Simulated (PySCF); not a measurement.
**C4H8O (ethyl vinyl ether) at 6 levels**

Aim: a comparison of 6 runs (B3LYP/6-31G*, B2PLYP/cc-pVDZ, BHLYP/cc-pVDZ, M06-2X/cc-pVDZ, wB97M-V/cc-pVDZ, wB97X/cc-pVDZ) of C4H8O (ethyl vinyl ether). Input form: a Python script.

Program for the calculation: PySCF 2.14.0.

2 further runs of the same task are left out: 2 set aside as unsound or not needed.

### Step 1. The molecule

The species is C4H8O (13 atoms), meant as a singlet with charge 0. As SMILES, `C=COCC`. One bond was lengthened or shortened from a relaxed shape.

Bond lengths: C1–C2 1.330 Å, C2–O3 1.343 Å, O3–C4 1.415 Å, C4–C5 1.506 Å, C1–H6 1.081 Å, C1–H7 1.243 Å, C2–H8 1.085 Å, C4–H9 1.098 Å, C4–H10 1.097 Å, C5–H11 1.091 Å, C5–H12 1.092 Å, C5–H13 1.092 Å. Some angles: C1–C2–O3 128.2°, C2–O3–C4 116.8°, O3–C4–C5 108.2°, C1–C2–H8 121.6°, O3–C2–H8 110.2°, C2–C1–H6 118.6°, C2–C1–H7 123.6°, O3–C4–H9 109.3°, O3–C4–H10 109.3°, C5–C4–H9 111.2°.

### Step 2. A single-point energy at B3LYP/6-31G(d) (spherical functions) (run 1)

File run.py:

```python
from pyscf import gto, dft

molecule = gto.M(
    atom='''
C       -1.498648      -0.172932       1.689835
C       -0.825748      -1.156732       1.098935
O        0.064952      -1.068932       0.097435
C        0.334252       0.226368      -0.404665
C        1.350552       0.100868      -1.508465
H       -2.182848      -0.421032       2.488935
H       -1.385600       1.024600       1.375300
H       -0.949548      -2.191732       1.400335
H       -0.598348       0.673268      -0.772165
H        0.708252       0.859868       0.409635
H        2.275752      -0.340932      -1.134065
H        0.970052      -0.528432      -2.315065
H        1.580352       1.086268      -1.918865
''',
    charge=0,
    verbose=3,
    basis='6-31g*',
    max_memory=1860,
    spin=0,
)

ks = dft.RKS(molecule, xc='b3lyp')
ks.grids.level = 5
ks.conv_tol = 1e-10
ks.kernel()
if not ks.converged:
    ks = ks.newton().run(ks.mo_coeff, ks.mo_occ)

e_final = ks.e_tot
print('Final energy', e_final)
```

Run with:

```sh
$ OMP_NUM_THREADS=1 python run.py
```

Log:

```text
converged SCF energy = -232.415937868694
Final energy -232.41593786869376
```

Run time: 38 s. Hardware: 1 thread of Intel Xeon at 2.70GHz, shared host; peak memory 0.44 GiB.

### Step 3. A single-point energy at B2PLYP/cc-pVDZ (run 2)

File input.py:

```python
from pyscf import gto, dft, mp

mol = gto.M(
    atom='''
C     -2.832034    -0.326794     3.193325
C     -1.560438    -2.185907     2.076686
O      0.122741    -2.019989     0.184125
C      0.631645     0.427774    -0.764706
C      2.552173     0.190613    -2.850586
H     -4.124985    -0.795635     4.703405
H     -2.618405     1.936213     2.598940
H     -1.794386    -4.141773     2.646250
H     -1.130714     1.272292    -1.459180
H      1.338402     1.624915     0.774098
H      4.300548    -0.644268    -2.143072
H      1.833133    -0.998592    -4.374839
H      2.986432     2.052749    -3.626129
''',
    spin=0,
    unit='bohr',
    max_memory=1860,
    verbose=3,
    basis='cc-pvdz',
)

calc0 = dft.RKS(mol, xc='0.53*HF + 0.47*B88, 0.73*LYP')
calc0.grids.level = 5
calc0.conv_tol = 1e-10
calc0.kernel()
if not calc0.converged:
    calc0 = calc0.newton().run(calc0.mo_coeff, calc0.mo_occ)

pt = mp.MP2(calc0, frozen=5).run()
etot = calc0.e_tot + 0.27 * pt.e_corr
print('PT2 part  %.8f' % (0.27 * pt.e_corr))
print('E(%s) = %.9f' % ('B2PLYP', etot))
```

Run with:

```sh
$ OMP_NUM_THREADS=1 python input.py
```

Log:

```text
converged SCF energy = -231.929982013326
E(RMP2) = -232.839312965591  E_corr = -0.909330952265172
E(SCS-RMP2) = -232.830189189695  E_corr = -0.900207176369066
PT2 part  -0.24551936
E(B2PLYP) = -232.175501370
```

Run time: 37 s. Hardware: 1 thread of Intel Xeon at 2.70GHz, shared host; peak memory 0.59 GiB.

Run 3 isn't shown in full; the table further down has it.

### Step 4. A single-point energy at M06-2X/cc-pVDZ (run 4)

File run.py:

```python
from pyscf import gto, dft

mol = gto.M(
    atom='''
C     -2.832034    -0.326794     3.193325
C     -1.560438    -2.185907     2.076686
O      0.122741    -2.019989     0.184125
C      0.631645     0.427774    -0.764706
C      2.552173     0.190613    -2.850586
H     -4.124985    -0.795635     4.703405
H     -2.618405     1.936213     2.598940
H     -1.794386    -4.141773     2.646250
H     -1.130714     1.272292    -1.459180
H      1.338402     1.624915     0.774098
H      4.300548    -0.644268    -2.143072
H      1.833133    -0.998592    -4.374839
H      2.986432     2.052749    -3.626129
''',
    spin=0,
    verbose=4,
    max_memory=1860,
    basis='cc-pvdz',
    unit='bohr',
    charge=0,
)

mf = dft.RKS(mol, xc='m06-2x')
mf.grids.level = 5
mf.conv_tol = 1e-10
mf.kernel()
if not mf.converged:
    mf = mf.newton().run(mf.mo_coeff, mf.mo_occ)

e_final = mf.e_tot
print('E = %.10f Eh' % e_final)
```

Run with:

```sh
$ OMP_NUM_THREADS=1 python run.py
```

Log:

```text
PySCF version 2.14.0

[... 84 lines left out ...]
converged SCF energy = -232.32312534276
E = -232.3231253428 Eh
```

It took 68 s on 1 thread of Intel Xeon at 2.70GHz, shared host; peak memory 0.65 GiB.

Run 5 isn't shown in full; the table further down has it.

### Step 5. A single-point energy at wB97X/cc-pVDZ (run 6)

File run.py:

```python
from pyscf import gto, dft

mol = gto.M(
    atom='''
C   -1.498648  -0.172932   1.689835
C   -0.825748  -1.156732   1.098935
O    0.064952  -1.068932   0.097435
C    0.334252   0.226368  -0.404665
C    1.350552   0.100868  -1.508465
H   -2.182848  -0.421032   2.488935
H   -1.385600   1.024600   1.375300
H   -0.949548  -2.191732   1.400335
H   -0.598348   0.673268  -0.772165
H    0.708252   0.859868   0.409635
H    2.275752  -0.340932  -1.134065
H    0.970052  -0.528432  -2.315065
H    1.580352   1.086268  -1.918865
''',
    max_memory=1860,
    verbose=3,
    charge=0,
    basis='cc-pvdz',
)

mf = dft.RKS(mol)
mf.xc = 'wb97x'
mf.grids.level = 5
mf.conv_tol = 1e-10
mf.kernel()
if not mf.converged:
    mf = mf.newton().run(mf.mo_coeff, mf.mo_occ)

energy = mf.e_tot
print('E(%s) = %.9f' % ('WB97X', energy))
```

Run with:

```sh
$ OMP_NUM_THREADS=1 python run.py
```

Log:

```text
converged SCF energy = -232.367831856186
E(WB97X) = -232.367831856
```

Wall time 61 s (1 thread of Intel Xeon at 2.70GHz, shared host); peak memory 0.59 GiB.

### Step 6. The series

| run | level | frozen core orbitals | nlc grid | energy (Eh) | dipole moment (D) | HOMO energy (eV) | LUMO energy (eV) | wall time |
| --- | --- | --- | --- | --- | --- | --- | --- | --- |
| 1 | B3LYP/6-31G* (spherical functions) | – | – | -232.415938 | 0.85 | -6.09 | 1.33 | 38 s |
| 2 | B2PLYP/cc-pVDZ | 5 | – | -232.175501 | 0.85 | -7.52 | 2.86 | 37 s |
| 3 | BHLYP/cc-pVDZ | – | – | -232.286637 | 0.86 | -7.60 | 2.51 | 46 s |
| 4 | M06-2X/cc-pVDZ | – | – | -232.323125 | 0.87 | -7.75 | 2.29 | 68 s |
| 5 | wB97M-V/cc-pVDZ | – | 1 | -232.311853 | 0.85 | -8.76 | 3.55 | 3.7 min |
| 6 | wB97X/cc-pVDZ | – | – | -232.367832 | 0.86 | -8.86 | 3.61 | 61 s |

### Step 7. Summary of results

| quantity | value |
| --- | --- |
| run 6: total energy | -232.36783 Eh |
| run 6: dipole moment | 0.86 D |
| run 6: HOMO energy | -8.86 eV |
| run 6: LUMO energy | 3.61 eV |
| run 6: HOMO–LUMO gap | 12.47 eV |

**Reading.** The dipole moment (its size) runs from 0.85 D (wB97M-V/cc-pVDZ) to 0.87 D (M06-2X/cc-pVDZ). The HOMO–LUMO gap runs from 7.42 eV (B3LYP/6-31G*) to 12.47 eV (wB97X/cc-pVDZ). The two ends differ in method and basis. Totals of different functionals can't be ranked against each other. All runs together took 7.9 min, the longest 3.7 min.
